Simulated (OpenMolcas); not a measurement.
# A workflow on triplet HS−, part 2 of 2

OpenMolcas 26.06. The steps go on from the part before.

## (5) A single-point energy at SC-NEVPT2(2,2)/3-21G (run 4)

Contents of coord.xyz:

```xyz
2

S      0.574700    -0.187900     0.295500
H     -0.574700     0.187900    -0.295500
```

Contents of step4.input:

```
&GATEWAY
  BasLib=$CurrDir
  Coord=coord.xyz
  Basis=3-21G
  Group=NoSym

&SEWARD

&RASSCF
  FileOrb=$CurrDir/step2.RasOrb
  Spin=3
  Nactel=2 0 0
  Inactive=8
  Ras2=2
  OrbListing=Nothing

&CASPT2
  SC-NEVPT2
  Frozen=5
```

The basis set 3-21G is read from a file made from the Basis Set Exchange's data (not shown).

Started as:

```bash
export MOLCAS_MEM=1860
pymolcas step4.input > step4.log
```

Standard output:

```text
--- Start Module: gateway ---

                                              &GATEWAY

                       available to each process: 1.9 GB of memory, 1 thread

 Basis Set     1 Label: S.3-21G
 Basis set is read from library:.
 basistype.tbl is not found

 Basis Set     2 Label: H.3-21G
 Basis set is read from library:.
 basistype.tbl is not found

++    Symmetry information:
      ---------------------

                    Character Table for C1

                             E
                    a        1  x, y, xy, Rz, z, xz, Ry, yz, Rx, I
--

++    Basis set information:
      ----------------------

      Basis set label: S.3-21G.........

      Electronic valence basis set:
      ------------------
      Associated Effective Charge  16.000000 au
      Associated Actual Charge     16.000000 au
      Nuclear Model: Point charge

      Shell  nPrim  nBasis  Cartesian Spherical Contaminant
         s       9       4        X
         p       6       3        X

      Basis set label: H.3-21G.........

      Electronic valence basis set:
      ------------------
      Associated Effective Charge   1.000000 au
      Associated Actual Charge      1.000000 au
      Nuclear Model: Point charge

      Shell  nPrim  nBasis  Cartesian Spherical Contaminant
         s       3       2        X
--

++    Molecular structure info:
      -------------------------

                    ************************************************
                    **** Cartesian Coordinates / bohr, angstrom ****
                    ************************************************

     Center  Label                x              y              z                     x              y              z
        1      S1               1.086026      -0.355080       0.558414              0.574700      -0.187900       0.295500
        2      H2              -1.086026       0.355080      -0.558414             -0.574700       0.187900      -0.295500
--

            Nuclear Potential Energy              6.29052254 au

--- Stop Module: gateway /rc=_RC_ALL_IS_WELL_ ---

--- Start Module: seward ---

                                              &SEWARD

                       available to each process: 1.9 GB of memory, 1 thread

               SEWARD will generate:
                  Multipole Moment integrals up to order  2
                  Kinetic Energy integrals
                  Nuclear Attraction integrals (point charge)
                  One-Electron Hamiltonian integrals
                  Velocity integrals
                  Orbital angular momentum around (  1.0197  -0.3334   0.5243 )
                  Velocity quadrupole around (  1.0197  -0.3334   0.5243 )
                  Two-Electron Repulsion integrals

                   Integrals are discarded if absolute value <: 1.00E-14
                   Integral cutoff threshold is set to       <: 1.00E-16

            Nuclear Potential Energy              6.29052254 au

      Basis set specifications :
      Symmetry species         a
      Basis functions           15

--- Stop Module: seward /rc=_RC_ALL_IS_WELL_ ---

--- Start Module: rasscf ---

                                              &RASSCF

                       available to each process: 1.9 GB of memory, 1 thread

      Header of the ONEINT file:
      --------------------------

      OrdInt status: non-squared

      Cartesian coordinates in angstrom:
      -----------------------------------------------------
      No.  Label        X            Y            Z
      -----------------------------------------------------
       1   S1         0.57470000  -0.18790000   0.29550000
       2   H2        -0.57470000   0.18790000  -0.29550000
      -----------------------------------------------------
      Nuclear repulsion energy =    6.29052254

++    Wave function specifications:
      -----------------------------

      Number of closed shell electrons          16
      Number of electrons in active shells       2
      Max number of holes in RAS1 space          0
      Max nr of electrons in RAS3 space          0
      Number of inactive orbitals                8
      Number of active orbitals                  2
      Number of secondary orbitals               5
      Spin quantum number                      1.0
      State symmetry                             1
--

++    Orbital specifications:
      -----------------------

      Symmetry species                           1
                                                 a
      Frozen orbitals                            0
      Inactive orbitals                          8
      Active orbitals                            2
      RAS1 orbitals                              0
      RAS2 orbitals                              2
      RAS3 orbitals                              0
      Secondary orbitals                         5
      Deleted orbitals                           0
      Number of basis functions                 15
--

++    CI expansion specifications:
      ----------------------------

      Number of CSFs                             1
      Number of determinants                     1
      Number of root(s) required                 1
      Root chosen for geometry opt.              1
      CI root used                               1

      highest root included in the CI            1
      max. size of the explicit Hamiltonian      1
--

++    Optimization specifications:
      ----------------------------

      RASSCF algorithm: Conventional
      Maximum number of macro iterations       200
      Maximum number of SX iterations          100
      Threshold for RASSCF energy            1.000E-08
      Threshold for max MO rotation          1.000E-01
      Threshold for max BLB element          1.000E-04
      Level shift parameter                  5.000E-01
      Make Quasi-Newton update
--

      The MO-coefficients are taken from the file:
      step2.RasOrb
      Title: RASSCF average (pseudo-natural) orbitals

      Total molecular charge   -1.00

      ************************************************************************************************************************
      *                                            Wave function control section                                             *
      ************************************************************************************************************************

                                         RASSCF iterations: Energy and convergence statistics
                                         ----------------------------------------------------

          iter iter root      energy       change     param      element    value   shift minimum  type update hh:mm:ss
 Nr of preliminary CI iterations:   1
        1   1    2    1  -395.94943189    0.00E+00   8.22E-07    7  12 1 -1.97E-06   0.34   0.00    SX    NO    0:00:00
        2   1    2    1  -395.94943189   -6.37E-12   5.26E-07    7  12 1 -8.46E-07   0.34   0.00    SX    NO    0:00:00
        3   1    2    1  -395.94943189   -1.93E-12   3.15E-07    7  12 1 -3.68E-07   0.34   0.00    SX    NO    0:00:00
        4   1    2    1  -395.94943189   -7.96E-13   1.84E-07    7  10 1 -1.66E-07   0.34   0.00    SX    NO    0:00:00
      Convergence after  4 iterations
        5   1    2    1  -395.94943189    3.41E-13   1.84E-07    7  10 1 -9.57E-08   0.34   0.00    SX    NO    0:00:00

      ************************************************************************************************************************
                                                      Wave function printout:
                       occupation of active orbitals, and spin coupling of open shells (u,d: Spin up or down)
      ************************************************************************************************************************

      Note: transformation to natural orbitals
      has been made, which may change the order of the CSFs.

      printout of CI-coefficients larger than  0.05 for root  1
      energy=    -395.949432
      conf/sym  11     Coeff  Weight
             1  uu   1.00000 1.00000

      Natural orbitals and occupation numbers for root  1
      sym 1:   1.000000   1.000000

      ************************************************************************************************************************
      *                                                    Final results                                                     *
      ************************************************************************************************************************

++    Final optimization conditions:
      ------------------------------

      Average CI energy                            -395.94943189
      RASSCF energy for state  1                   -395.94943189
      Super-CI energy                                -0.00000000
      RASSCF energy change                            0.00000000
      Max change in MO coefficients              -3.063E-07
      Max non-diagonal density matrix element     1.837E-07
      Maximum BLB matrix element                 -9.573E-08
      (orbital pair   7,  10 in symmetry   1)
      Norm of electronic gradient            1.609E-07
--

      Final state energy(ies):
      ------------------------

::    RASSCF root number  1 Total energy:   -395.94943189
      Von Neumann Entropy (Root   1) =  1.00000

      Mulliken population analysis for root number:  1
      -----------------------------------------------

++    Molecular charges:
      ------------------

      Mulliken charges per centre
      ---------------------------

                S1      H2
      Total   16.5444  1.4556

      N-E     -0.5444 -0.4556

      Total electronic charge=   18.000000

      Total            charge=   -1.000000
--

      Expectation values of various properties for root number:  1
      -----------------------------------------------------------

++    Molecular properties:
      ---------------------

      Charge (e):
                      =   -1.0000
      Dipole Moment (debye):
      Origin of the operator (angstrom)=    0.5396   -0.1764    0.2774
                   X=  9.4698E-01               Y= -3.0962E-01               Z=  4.8692E-01           Total=  1.1089E+00
      Center of Charge (angstrom)
                     X=    0.34242021               Y=   -0.11195538               Z=    0.17606608
      Quadrupole Moment (debye*angstrom):
      Origin of the operator (angstrom)=    0.5396   -0.1764    0.2774
                  XX= -2.2072E+01              XY=  8.8377E-01              XZ= -2.8341E+00              YY= -1.8472E+01
                  YZ=  1.6808E+00              ZZ= -1.7238E+01
      In traceless form (debye*angstrom)
                  XX= -4.2173E+00              XY=  1.3256E+00              XZ= -4.2511E+00              YY=  1.1829E+00
                  YZ=  2.5212E+00              ZZ=  3.0343E+00
--

      Mulliken spin population analysis for root number:  1
      ---------------------------------------------------

++    Molecular charges:
      ------------------

      Mulliken spin population per centre
      ---------------------------

                S1      H2
      Total    1.2350  0.7650

      Total electronic spin=    2.000000
--

      Average orbitals are written to the RASORB file
      Natural orbitals for root   1 are written to the RASORB.1 file
      Spin density orbitals for root   1 are written to the SPDORB.1 file

--- Stop Module: rasscf /rc=_RC_ALL_IS_WELL_ ---

--- Start Module: caspt2 ---

                                              &CASPT2

                       available to each process: 1.9 GB of memory, 1 thread

 ###############################################################################
 ###    WARNING: User changed nr of frozen orbitals.                         ###
 ###############################################################################

++    Wave function specifications:
      -----------------------------

      Number of closed shell electrons           6
      Number of electrons in active shells       2
      Max number of holes in RAS1 space          0
      Max number of electrons in RAS3 space      0
      Number of inactive orbitals                3
      Number of active orbitals                  2
      Number of secondary orbitals               5
      Spin quantum number                      1.0
      State symmetry                             1
      Number of CSFs                             1
      Number of CASSCF root(s) available         1
      NEVPT2 state passed to geometry opt.       1
      A file JOBMIX will be created
      This is a high spin open shell RHF reference function
--

++    Orbital specifications:
      -----------------------

      Symmetry species                           1
                                                 a
      Frozen orbitals                            5
      Inactive orbitals                          3
      Active orbitals                            2
      Secondary orbitals                         5
      Deleted orbitals                           0
      Number of basis functions                 15
--

++    NEVPT2 specifications:
      ----------------------

      Type of calculation                        SS-NEVPT2
      Internal contraction for energies          partially and strongly contracted
                                                 (PC-NEVPT2 and SC-NEVPT2)
      Denominator threshold for SC-NEVPT2        1.00E-09
      Fock operator                              state-specific
      0th-order Hamiltonian                      DYALL
      IPEA shift                                 0.00
      Real shift                                 0.00
      Imaginary shift                            0.00
      The input orbitals will be transformed to quasi-canonical
--

--------------------------------------------------------------------------------
 Estimated memory requirements:
  POLY3 :                   250042
  RHS:                      250476
  SIGMA :                   250480
  PRPCTL:                        0
 Available workspace:    232492007

++ NEVPT2 computation for group   1

********************************************************************************
 Multi-State initialization phase begins for group   1
--------------------------------------------------------------------------------
********************************************************************************
 Compute H0 matrices for state    1
--------------------------------------------------------------------------------
--------------------------------------------------------------------------------
 H0 matrices have been computed.

********************************************************************************
  NEVPT2 EQUATION SOLUTION
--------------------------------------------------------------------------------
 ###############################################################################
 ###    Location: AixRd                                                      ###
 ###    File: LUCIEX                                                         ###
 ###    Premature abort while reading buffer from disk                       ###
 ###    End of file reached                                                  ###
 ###############################################################################

--- Stop Module: caspt2 /rc=-6 ---

.########################.
.# Non-zero return code #.
.########################.

    Timing: Wall=1.49 User=1.17 System=0.31
```

Run time: 1.8 s. Hardware: 1 thread of Arm Neoverse V1, shared host; peak memory 0.37 GiB.

The run ended with an error.

## (6) A single-point energy at MRCI(2,2)/3-21G (run 5)

coord.xyz is that of step 5.

Contents of step5.input:

```
&gateway
baslib = $CurrDir
coord = coord.xyz
basis = 3-21G
group = NoSym
&seward
&rasscf
fileorb = $CurrDir/step2.RasOrb
spin = 3
nactel = 2 0 0
inactive = 8
ras2 = 2
orblisting = Nothing
&motra
lumorb
frozen = 5
&guga
electrons = 8
spin = 3
inactive = 3
active = 2
ciall = 1
&mrci
sdci
```

The basis set 3-21G is read from a file made from the Basis Set Exchange's data (not shown).

Started as:

```bash
export MOLCAS_MEM=1860
pymolcas step5.input > step5.log
```

Standard output, cut to the lines that bear on the results:

```text
--- Start Module: gateway ---
[...]
--- Stop Module: gateway /rc=_RC_ALL_IS_WELL_ ---
[...]
      Basis functions           15
[...]
      Number of active orbitals                  2
[...]
      Spin quantum number                      1.0
[...]
      Active orbitals                            2
[...]
      Number of CSFs                             1
[...]
      Number of root(s) required                 1
[...]
      Convergence after  4 iterations
[...]
      printout of CI-coefficients larger than  0.05 for root  1
      energy=    -395.949432
      conf/sym  11     Coeff  Weight
             1  uu   1.00000 1.00000
      Natural orbitals and occupation numbers for root  1
      sym 1:   1.000000   1.000000
      ************************************************************************************************************************
      *                                                    Final results                                                     *
[...]
::    RASSCF root number  1 Total energy:   -395.94943189
[...]
      Dipole Moment (debye):
      Origin of the operator (angstrom)=    0.5396   -0.1764    0.2774
                   X=  9.4698E-01               Y= -3.0962E-01               Z=  4.8692E-01           Total=  1.1089E+00
      Center of Charge (angstrom)
[...]
      *** WARNING: Default frozen orbitals is overwritten by user input.
      *** Default values:   5
[...]
--- Start Module: guga ---
[...]
--- Stop Module: guga /rc=_RC_ALL_IS_WELL_ ---
--- Start Module: mrci ---
[...]
       (But an ACPF correction will be computed)
       USE THE DEFAULT ACPF G-VALUE GFAC=  0.25000000000000000
[...]
                      CI ENERGY:  -395.99430032
[...]
                ACPF CORRECTION:    -0.00078135
[...]
      Total electronic charge=   18.000000
      Total            charge=   -1.000000
[...]
     ACPF CORRECTION:     -0.00078135
[...]
  CI State   1     Total energy:   -395.99430032     QDav:     -0.00104788     QACPF:     -0.00078135
[...]
--- Stop Module: mrci /rc=_RC_ALL_IS_WELL_ ---
[...]
```

Wall time 1.9 s (1 thread of Arm Neoverse V1, shared host); peak memory 0.37 GiB.

## (7) Summary of results

The summary covers parts 1 to 2.

```
                                            quantity                value
                      run 1, UHF/3-21G: total energy        -395.94994 Eh
run 1, UHF/3-21G: HOMO energy (highest over α and β)              4.09 eV
 run 1, UHF/3-21G: LUMO energy (lowest over α and β)              7.88 eV
                              run 1, UHF/3-21G: ⟨S²⟩                2.001
              run 2, CASSCF(2,2)/3-21G: total energy        -395.94943 Eh
              run 3, CASPT2(2,2)/3-21G: total energy        -395.98672 Eh
                run 5, MRCI(2,2)/3-21G: total energy        -395.99430 Eh
                         run 4, SC-NEVPT2(2,2)/3-21G  no result (crashed)
```

In words: The HOMO (run 1, UHF/3-21G) lies at positive energy, 4.09 eV: the electron is unbound at this level or held by a compact basis; values depend on the basis. 1 of the 5 runs did not end normally.
